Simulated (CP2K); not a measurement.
**C4H10S (isobutyl mercaptan) at PBE/6-31G(d) (spherical functions)**

Aim: the energy change on altering one bond length of C4H10S (isobutyl mercaptan) at PBE/6-31G* (spherical functions), from 2 runs. 

Program for the calculation: CP2K 2026.2.

## (1) Starting point

C4H10S: 15 atoms, total charge 0, spin state singlet. SMILES: `CC(C)CS`. The shape is that of a PBE0-D4/def2-TZVP optimisation. This is one conformer, not always the lowest.

Bond lengths: C1–C2 1.522 Å, C2–C3 1.522 Å, C2–C4 1.524 Å, C4–S5 1.818 Å, C1–H6 1.092 Å, C1–H7 1.095 Å, C1–H8 1.092 Å, C2–H9 1.097 Å, C3–H10 1.093 Å, C3–H11 1.095 Å, C3–H12 1.092 Å, C4–H13 1.091 Å, C4–H14 1.094 Å, S5–H15 1.341 Å. Some angles: C1–C2–C3 110.9°, C1–C2–C4 112.1°, C3–C2–C4 109.4°, C2–C4–S5 110.7°, C1–C2–H9 108.5°, C3–C2–H9 108.3°, C4–C2–H9 107.6°, C2–C1–H6 112.0°, C2–C1–H7 110.5°, C2–C1–H8 110.7°.

## (2) A single-point energy at PBE/6-31G(d) (spherical functions)

File molecule.xyz:

```xyz
15

C     -1.056000    -0.674500     0.878000
C      0.232300    -0.022700     0.397700
C      1.263900    -1.075300     0.015900
C     -0.002200     0.908500    -0.785200
S     -1.078400     2.294700    -0.308900
H     -1.799000     0.064600     1.183900
H     -1.499300    -1.281100     0.081800
H     -0.862800    -1.330600     1.729900
H      0.643000     0.580300     1.217100
H      2.207500    -0.619700    -0.294600
H      0.900500    -1.693400    -0.811100
H      1.472000    -1.739200     0.858200
H      0.951100     1.311200    -1.132100
H     -0.465300     0.354500    -1.606500
H     -0.981000     2.972600    -1.462400
```

File calc.inp:

```
&FORCE_EVAL
   METHOD QUICKSTEP
   &DFT
      BASIS_SET_FILE_NAME ./6_31gs.basis
      POTENTIAL_FILE_NAME POTENTIAL
      CHARGE 0
      MULTIPLICITY 1
      &QS
         METHOD GAPW
         EPS_DEFAULT 1.0E-10
      &END QS
      &MGRID
         CUTOFF 280
         REL_CUTOFF 50
         NGRIDS 4
      &END MGRID
      &POISSON
         PERIODIC NONE
         POISSON_SOLVER MULTIPOLE
      &END POISSON
      &SCF
         SCF_GUESS ATOMIC
         EPS_SCF 1.0E-06
         MAX_SCF 50
         &OT ON
            MINIMIZER CG
            PRECONDITIONER FULL_ALL
         &END OT
         &OUTER_SCF
            EPS_SCF 1.0E-06
            MAX_SCF 10
         &END OUTER_SCF
      &END SCF
      &XC
         &XC_FUNCTIONAL
            &GGA_X_PBE
            &END GGA_X_PBE
            &GGA_C_PBE
            &END GGA_C_PBE
         &END XC_FUNCTIONAL
      &END XC
      &PRINT
         &MOMENTS
            PERIODIC F
            REFERENCE COM
            MAX_MOMENT 1
         &END MOMENTS
         &MO_CUBES
            NLUMO 1
            NHOMO -1
            WRITE_CUBE F
         &END MO_CUBES
         &LOWDIN ON
         &END LOWDIN
         &HIRSHFELD OFF
         &END HIRSHFELD
      &END PRINT
   &END DFT
   &SUBSYS
      &CELL
         ABC [angstrom] 11 11.7 10.3
         PERIODIC NONE
      &END CELL
      &TOPOLOGY
         COORD_FILE_NAME molecule.xyz
         COORD_FILE_FORMAT XYZ
         &CENTER_COORDINATES
         &END CENTER_COORDINATES
      &END TOPOLOGY
      &KIND C
         BASIS_SET 6-31Gs
         POTENTIAL ALL
         LEBEDEV_GRID 194
         RADIAL_GRID 100
      &END KIND
      &KIND S
         BASIS_SET 6-31Gs
         POTENTIAL ALL
         LEBEDEV_GRID 194
         RADIAL_GRID 100
      &END KIND
      &KIND H
         BASIS_SET 6-31Gs
         POTENTIAL ALL
         LEBEDEV_GRID 194
         RADIAL_GRID 100
      &END KIND
   &END SUBSYS
&END FORCE_EVAL
&GLOBAL
   PROJECT calc
   RUN_TYPE ENERGY
   PRINT_LEVEL MEDIUM
&END GLOBAL
```

The run is started by

```sh
$ OMP_NUM_THREADS=1 cp2k.psmp -i calc.inp > calc.out 2>&1
```

Log:

```text
CP2K| version string:                                       CP2K version 2026.2
[...]
 GLOBAL| Method name                                                        CP2K
[...]
 GLOBAL| Run type                                                         ENERGY
[...]
 DFT| Spin restricted Kohn-Sham (RKS) calculation                            RKS
 DFT| Multiplicity                                                             1
[...]
 DFT| Charge                                                                   0
[...]
 FUNCTIONAL| GGA_X_PBE:
[...]
 FUNCTIONAL| GGA_C_PBE:
[...]
 QS| Method:                                                                GAPW
[...]
 QS| Density cutoff [a.u.]:                                                140.0
[...]
 QS| Relative density cutoff [a.u.]:                                        25.0
[...]
                             - Atoms:                                         15
[...]
                             - Spherical basis functions:                     94
[...]
 Number of electrons:                                                         50
[...]
     1 OT CG       0.15E+00    1.3     0.29398967      -531.6420127468 -5.32E+02
[...]
     4 OT CG       0.11E+00    1.4     0.00000061      -556.2018562344 -4.46E-10
  *** SCF run converged in     4 steps ***
[...]
  Overlap energy of the core charge distribution:               0.00000776356511
  Self energy of the core charge distribution:               -302.49921819373878
  Core Hamiltonian energy:                                   -252.32024571808773
  Hartree energy:                                              89.27819066167456
  Exchange-correlation energy:                                -14.03243411758378
[...]
                     Mulliken Population Analysis
 #  Atom  Element  Kind  Atomic population                           Net charge
       1     C        1          6.486280                             -0.486280
       2     C        1          6.107621                             -0.107621
       3     C        1          6.483227                             -0.483227
       4     C        1          6.435613                             -0.435613
       5     S        2         16.098534                             -0.098534
       6     H        3          0.816048                              0.183952
       7     H        3          0.844349                              0.155651
       8     H        3          0.841267                              0.158733
       9     H        3          0.839531                              0.160469
      10     H        3          0.841076                              0.158924
      11     H        3          0.842678                              0.157322
      12     H        3          0.835424                              0.164576
[...]
  Dipole moment [Debye]
    X=  0.1081916E+01 Y= -0.9541379E+00 Z= -0.9977107E+00  Total=      1.7539520
[...]
 HOMO - LUMO gap [eV] :    5.368408
 ENERGY| Total FORCE_EVAL ( QS ) energy [hartree]           -556.201856234411480
[...]
```

Run time: 1.9 min. Hardware: 1 thread of Arm Neoverse V1, shared host; peak memory 0.71 GiB.

## (3) The distorted shape, same level

File calc.inp:

```
&GLOBAL
  PROJECT_NAME calc
  RUN_TYPE ENERGY
  PRINT_LEVEL MEDIUM
&END GLOBAL

&FORCE_EVAL
  METHOD QS
  &DFT
    BASIS_SET_FILE_NAME ./6_31gs.basis
    POTENTIAL_FILE_NAME POTENTIAL
    CHARGE 0
    MULTIPLICITY 1
    &QS
      METHOD GAPW
      EPS_DEFAULT 1.0E-10
    &END QS
    &MGRID
      CUTOFF 280
      REL_CUTOFF 50
      NGRIDS 4
    &END MGRID
    &POISSON
      PERIODIC NONE
      POISSON_SOLVER MULTIPOLE
    &END POISSON
    &SCF
      SCF_GUESS ATOMIC
      EPS_SCF 1.0E-07
      MAX_SCF 100
      ADDED_MOS 5
      &DIAGONALIZATION
        ALGORITHM STANDARD
      &END DIAGONALIZATION
      &MIXING
        METHOD BROYDEN_MIXING
        ALPHA 0.3
        NBUFFER 8
      &END MIXING
    &END SCF
    ! functional
    &XC
      &XC_FUNCTIONAL
        &GGA_X_PBE
        &END GGA_X_PBE
        &GGA_C_PBE
        &END GGA_C_PBE
      &END XC_FUNCTIONAL
    &END XC
    &PRINT
      &MOMENTS
        PERIODIC F
        REFERENCE COM
        MAX_MOMENT 1
      &END MOMENTS
      &MO ON
        ENERGIES T
        OCCUPATION_NUMBERS T
        NDIGITS 6
        &EACH
          QS_SCF 0
        &END EACH
        ADD_LAST NUMERIC
      &END MO
      &LOWDIN ON
      &END LOWDIN
      &HIRSHFELD OFF
      &END HIRSHFELD
    &END PRINT
  &END DFT
  ! structure
  &SUBSYS
    &CELL
      ABC [angstrom] 11 11.7 10.3
      PERIODIC NONE
    &END CELL
    &COORD
      C      4.239750     4.558800     5.966300
      C      5.528050     5.210600     5.486000
      C      6.559650     4.158000     5.104200
      C      5.293550     6.141800     4.303100
      S      4.217350     7.528000     4.779400
      H      3.496750     5.297900     6.272200
      H      3.796450     3.952200     5.170100
      H      4.432950     3.902700     6.818200
      H      6.000354     5.904049     6.428308
      H      7.503250     4.613600     4.793700
      H      6.196250     3.539900     4.277200
      H      6.767750     3.494100     5.946500
      H      6.246850     6.544500     3.956200
      H      4.830450     5.587800     3.481800
      H      4.314750     8.205900     3.625900
    &END COORD
    &KIND C
      BASIS_SET 6-31Gs
      POTENTIAL ALL
      LEBEDEV_GRID 194
      RADIAL_GRID 100
    &END KIND
    &KIND S
      BASIS_SET 6-31Gs
      POTENTIAL ALL
      LEBEDEV_GRID 194
      RADIAL_GRID 100
    &END KIND
    &KIND H
      BASIS_SET 6-31Gs
      POTENTIAL ALL
      LEBEDEV_GRID 194
      RADIAL_GRID 100
    &END KIND
  &END SUBSYS
&END FORCE_EVAL
```

The run is started by

```sh
$ OMP_NUM_THREADS=1 cp2k.psmp -i calc.inp -o calc.out
```

Log:

```text
CP2K| version string:                                       CP2K version 2026.2
[...]
 GLOBAL| Method name                                                        CP2K
[...]
 GLOBAL| Run type                                                         ENERGY
[...]
 DFT| Spin restricted Kohn-Sham (RKS) calculation                            RKS
 DFT| Multiplicity                                                             1
[...]
 DFT| Charge                                                                   0
[...]
 FUNCTIONAL| GGA_X_PBE:
[...]
 FUNCTIONAL| GGA_C_PBE:
[...]
 QS| Method:                                                                GAPW
[...]
 QS| Density cutoff [a.u.]:                                                140.0
[...]
 QS| Relative density cutoff [a.u.]:                                        25.0
[...]
                             - Atoms:                                         15
[...]
                             - Spherical basis functions:                     94
[...]
 Number of electrons:                                                         50
[...]
     1 NoMix/Diag. 0.30E+00    1.3     0.46302508      -556.7957521962 -5.57E+02
[...]
    27 Broy./Diag. 0.30E+00    1.6     0.00000009      -556.1923554089  6.95E-08
  *** SCF run converged in    27 steps ***
[...]
  Overlap energy of the core charge distribution:               0.00000704173188
  Self energy of the core charge distribution:               -302.49921819373878
  Core Hamiltonian energy:                                   -252.45881398358583
  Hartree energy:                                              89.39208388053463
  Exchange-correlation energy:                                -13.98380096522419
[...]
                     Mulliken Population Analysis
 #  Atom  Element  Kind  Atomic population                           Net charge
       1     C        1          6.481705                             -0.481705
       2     C        1          6.091895                             -0.091895
       3     C        1          6.478513                             -0.478513
       4     C        1          6.429801                             -0.429801
       5     S        2         16.095486                             -0.095486
       6     H        3          0.814313                              0.185687
       7     H        3          0.844006                              0.155994
       8     H        3          0.839184                              0.160816
       9     H        3          0.883481                              0.116519
      10     H        3          0.839041                              0.160959
      11     H        3          0.842560                              0.157440
      12     H        3          0.833517                              0.166483
[...]
  Dipole moment [Debye]
    X=  0.1020418E+01 Y= -0.1036512E+01 Z= -0.1106774E+01  Total=      1.8277197
 ENERGY| Total FORCE_EVAL ( QS ) energy [hartree]           -556.192355408857338
[...]
```

It took 43 s on 1 thread of Arm Neoverse V1, shared host; peak memory 1.2 GiB.

## (4) Summary of results

At PBE/6-31G* (spherical functions):

```
                                                         quantity          value
                                        first shape: total energy  -556.20186 Eh
                                       first shape: dipole moment         1.75 D
                                         first shape: HOMO energy       -5.26 eV
                                         first shape: LUMO energy        0.11 eV
                                       first shape: HOMO–LUMO gap        5.37 eV
                                    distorted shape: total energy  -556.19236 Eh
                                   distorted shape: dipole moment         1.83 D
                                     distorted shape: HOMO energy       -5.26 eV
                                     distorted shape: LUMO energy        0.08 eV
                                   distorted shape: HOMO–LUMO gap        5.34 eV
energy change with the C2–H9 bond stretched from 1.097 to 1.262 Å       0.259 eV
```

What this shows: With the C2–H9 bond stretched from 1.097 to 1.262 Å the energy rises by 0.26 eV (24.9 kJ/mol). The first shape isn't relaxed at this level, so the change isn't measured from a minimum.
